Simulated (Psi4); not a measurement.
# UB2PLYP/aug-cc-pVDZ (density fitting for correlation) run of C2F2N (SMILES N#C[C](F)F)

What is the vertical electron affinity of C2F2N at UB2PLYP/aug-cc-pVDZ (density fitting for correlation)? 

The results are computed with Psi4 1.11.

4 further runs of the same task are left out: 2 that didn't finish, 2 set aside as unsound or not needed.

## 1. The molecule

C2F2N has 5 atoms, charge 0, and is taken as a doublet. As SMILES, `N#C[C](F)F`. Geometry: relaxed at GFN2-xTB.

Bond lengths: N1–C2 1.159 Å, C2–C3 1.366 Å, C3–F4 1.319 Å, C3–F5 1.319 Å. Angles: N1–C2–C3 179.8°, C2–C3–F4 123.9°, C2–C3–F5 123.8°, F4–C3–F5 112.4°.

## 2. The energy at UB2PLYP/aug-cc-pVDZ (density fitting for correlation)

Input file c2f2n.dat:

```
memory 1.6 GB

molecule {
  0 2
  N      0.896410    -0.882410     1.606550
  C      0.387400    -0.383440     0.692790
  C     -0.211830     0.208470    -0.382750
  F     -1.108750    -0.386750    -1.144440
  F      0.036780     1.444120    -0.772140
  units angstrom
  symmetry c1
}

set globals {
  basis                aug-cc-pVDZ
  reference            uks
  puream               true
  e_convergence        1e-09
  d_convergence        1e-08
  scf_type             pk
  dft_radial_points    99
  dft_spherical_points 590
  num_frozen_docc      5
  maxiter              200
}

e_tot, wfn = energy("b2plyp", return_wfn=True)
```

The run is started by

```console
$ psi4 -n 1 c2f2n.dat c2f2n.out
```

c2f2n.out:

```text
[...]
  Running in c1 symmetry.
[...]
  Nuclear repulsion =  148.333520928264193
[...]
  Multiplicity = 2
[...]
  Nalpha       = 19
  Nbeta        = 18
[...]
    Number of basis functions: 115
[...]
   @UKS iter   1:  -329.91118048540847   -5.45766e-01   4.93295e-03 ADIIS/DIIS
[...]
   @UKS iter  18:  -330.07761284671835   -2.61480e-12   4.11386e-09 DIIS
[...]
   @S^2 Observed:                7.946132442E-01
[...]
    Orbital Energies [Eh]
    ---------------------
    Alpha Occupied:
       1A    -25.471698     2A    -25.471471     3A    -14.918201
       4A    -10.872360     5A    -10.714864     6A     -1.515939
       7A     -1.456153     8A     -1.101622     9A     -0.925398
      10A     -0.765019    11A     -0.720513    12A     -0.692494
      13A     -0.608114    14A     -0.600401    15A     -0.576572
      16A     -0.503536    17A     -0.490794    18A     -0.451204
      19A     -0.324271
    Alpha Virtual:
      20A      0.010575    21A      0.020949    22A      0.046480
      23A      0.062750    24A      0.070929    25A      0.094328
[...]
  @UKS Final Energy:  -330.07761284671835
   => Energetics <=
    Nuclear Repulsion Energy =            148.3335209282641927
    One-Electron Energy =                -747.7688740758624135
    Two-Electron Energy =                 287.8185920872865609
    DFT Exchange-Correlation Energy =     -18.4608517864067068
    Empirical Dispersion Energy =           0.0000000000000000
    VV10 Nonlocal Energy =                  0.0000000000000000
    Total Energy =                       -330.0776128467183526
[...]
 Multipole Moments:
 ------------------------------------------------------------------------------------
     Multipole            Electronic (a.u.)      Nuclear  (a.u.)        Total (a.u.)
 ------------------------------------------------------------------------------------
 L = 1.  Multiply by 2.5417464519 to convert [e a0] to [Debye]
 Dipole X            :         -1.1592927            0.8667639           -0.2925288
 Dipole Y            :          1.1401414           -0.8548748            0.2852665
 Dipole Z            :         -2.0752326            1.5498696           -0.5253630
 Magnitude           :                                                    0.6655497
[...]
```

Wall time 1.7 min (1 thread of Intel Xeon at 2.50GHz (Skylake/Cascade Lake), shared host); peak memory 0.67 GiB.

## 3. The singlet anion

Input file job.py:

```python
import psi4

psi4.set_memory('1600 MB')
psi4.set_num_threads(1)
psi4.set_output_file('run.log', False)

m = psi4.geometry("""
-1 1
N      1.69396940    -1.66751323     3.03593951
C      0.73207990    -0.72459659     1.30918336
C     -0.40030068     0.39395121    -0.72329267
F     -2.09523384    -0.73085158    -2.16267817
F      0.06950413     2.72899129    -1.45913313
units bohr
symmetry c1
no_reorient
no_com
""")

psi4.set_options({
    'puream': True,
    'e_convergence': 1e-09,
    'd_convergence': 1e-08,
    'scf_type': 'pk',
    'dft_radial_points': 99,
    'dft_spherical_points': 590,
    'num_frozen_docc': 5,
})

energy_value = psi4.energy('b2plyp/aug-cc-pVDZ', molecule=m)
print('E =', round(energy_value, 9))
```

The run is started by

```console
$ python job.py
```

run.log:

```text
[...]
  Running in c1 symmetry.
[...]
  Nuclear repulsion =  148.333520875149901
[...]
  Multiplicity = 1
[...]
  Nalpha       = 19
  Nbeta        = 19
[...]
    Number of basis functions: 115
[...]
   @RKS iter   1:  -329.86394148583258   -4.98527e-01   5.89857e-03 ADIIS/DIIS
[...]
   @RKS iter  12:  -330.10310004342654   -4.51337e-11   7.84970e-09 DIIS
[...]
    Orbital Energies [Eh]
    ---------------------
    Doubly Occupied:
       1A    -25.204514     2A    -25.204318     3A    -14.610817
       4A    -10.527377     5A    -10.449857     6A     -1.247602
       7A     -1.192809     8A     -0.813298     9A     -0.622831
      10A     -0.494219    11A     -0.458633    12A     -0.411763
      13A     -0.344973    14A     -0.343259    15A     -0.324320
      16A     -0.226484    17A     -0.203489    18A     -0.180661
      19A      0.006922
[...]
  @RKS Final Energy:  -330.10310004342654
   => Energetics <=
    Nuclear Repulsion Energy =            148.3335208751499010
    One-Electron Energy =                -757.7667246471827411
    Two-Electron Energy =                 297.9563124330779260
    DFT Exchange-Correlation Energy =     -18.6262087044716296
    Empirical Dispersion Energy =           0.0000000000000000
    VV10 Nonlocal Energy =                  0.0000000000000000
    Total Energy =                       -330.1031000434265366
[...]
 Multipole Moments:
 ------------------------------------------------------------------------------------
     Multipole            Electronic (a.u.)      Nuclear  (a.u.)        Total (a.u.)
 ------------------------------------------------------------------------------------
 L = 1.  Multiply by 2.5417464519 to convert [e a0] to [Debye]
 Dipole X            :          3.7251685           -4.3831063           -0.6579377
 Dipole Y            :         -3.6829652            4.3267925            0.6438273
 Dipole Z            :          6.6597909           -7.8293810           -1.1695900
 Magnitude           :                                                    1.4884006
[...]
```

On the terminal:

```text
E = -330.376931056
```

It took 53 s on 1 thread of Intel Xeon at 2.50GHz (Skylake/Cascade Lake), shared host; peak memory 0.67 GiB.

## 4. Results

At UB2PLYP/aug-cc-pVDZ (density fitting for correlation), 5 core orbitals frozen:

| quantity | value |
| --- | --- |
| doublet C2F2N: total energy | -330.34101 Eh |
| doublet C2F2N: HOMO energy (SCF part's orbitals) (highest over α and β) | -8.82 eV |
| doublet C2F2N: LUMO energy (SCF part's orbitals) (lowest over α and β) | -1.65 eV |
| doublet C2F2N: ⟨S²⟩ | 0.795 |
| singlet anion: total energy | -330.37693 Eh |
| singlet anion: HOMO energy (SCF part's orbitals) | 0.19 eV |
| singlet anion: LUMO energy (SCF part's orbitals) | 4.57 eV |
| singlet anion: HOMO–LUMO gap (to an unbound level, set by the basis) | 4.39 eV |
| vertical electron affinity (to the singlet anion) | 0.977 eV |

At fixed nuclei the extra electron is bound by 0.98 eV (22.5 kcal/mol). The HOMO (singlet anion) lies at positive energy, 0.19 eV; only total energies tell whether the electron is bound.
